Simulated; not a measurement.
Input for the program: R-CCSD(T)/aug-cc-pV(T+d)Z on H2O (SMILES O). Files ending in .json are basis or fitting sets from the Basis Set Exchange.

Input:
```yaml
crystal:
  periodic: [false, false, false]
  atoms:
    - {symbol: O, position_ang: [-0.03559702, -0.01350472, 0.05466443]}
    - {symbol: H, position_ang: [0.86458813, -0.25174702, -0.19124215]}
    - {symbol: H, position_ang: [-0.57457690, -0.77674907, -0.17889630]}
basis:
  gaussian:
    orbitals: aug-cc-pV_T+d_Z.json
magnetization: {spin_polarized: false}
correlation: {method: ccsd_t, electrons: outside_noble_gas}
scf: {lower_state_search: off}
```

Program output:

```
Functional definition: HF
[...]
these checks for a lower state are left out or cut short: stability, starts, cluster_reference, orbital_swaps, neighbouring_geometries, increment
integrals: 0.08 GiB planned
531 factors; integrals over basis functions are off by at most 9.8e-4 eV
mean field: 0.10 GiB planned
mean field evaluation 1: about -2067.8269 eV, gradient 3.4e1 eV
mean field evaluation 2: about -2067.8268 eV, gradient 3.4e1 eV
mean field evaluation 4: about -2069.6955 eV, gradient 1.4e0 eV
mean field evaluation 8: about -2069.7032 eV, gradient 4.4e-5 eV
mean field -2069.70318113 eV, -76.0601890112 hartree, gradient 2.5e-6 eV, S^2 0.000000; 0 other end points of the search recorded, 0 dependent functions left out
1 core orbitals not correlated
reference -2069.70318113 eV, -76.0601890112 hartree; 4, 4 occupied and 87, 87 virtual orbitals, 531 factors
second order -7.31317159 eV of doubles, -0.00000000 eV of singles
coupled cluster: 0.20 GiB planned
cycle   1  -7.27161964 eV  change    4.2e-2 eV  update   4.8e-2
cycle   2  -7.40964733 eV  change   -1.4e-1 eV  update   1.3e-2
cycle   3  -7.44438302 eV  change   -3.5e-2 eV  update   6.2e-3
cycle   4  -7.44008440 eV  change    4.3e-3 eV  update   1.2e-3
cycle   5  -7.43999452 eV  change    9.0e-5 eV  update   4.6e-4
cycle   6  -7.44007947 eV  change   -8.5e-5 eV  update   1.2e-4
cycle   7  -7.44001729 eV  change    6.2e-5 eV  update   3.8e-5
cycle   8  -7.44001040 eV  change    6.9e-6 eV  update   1.1e-5
cycle   9  -7.44000988 eV  change    5.2e-7 eV  update   3.4e-6
perturbative correction -0.23615102 eV, -0.0086783900 hartree
Total energy: -2077.37934203 eV, -76.3422827212 hartree
Checks for a lower state left out: stability, starts, cluster_reference, orbital_swaps, neighbouring_geometries, increment
```

The run converged.

Cost: about 2.0 core-seconds (a rough figure).
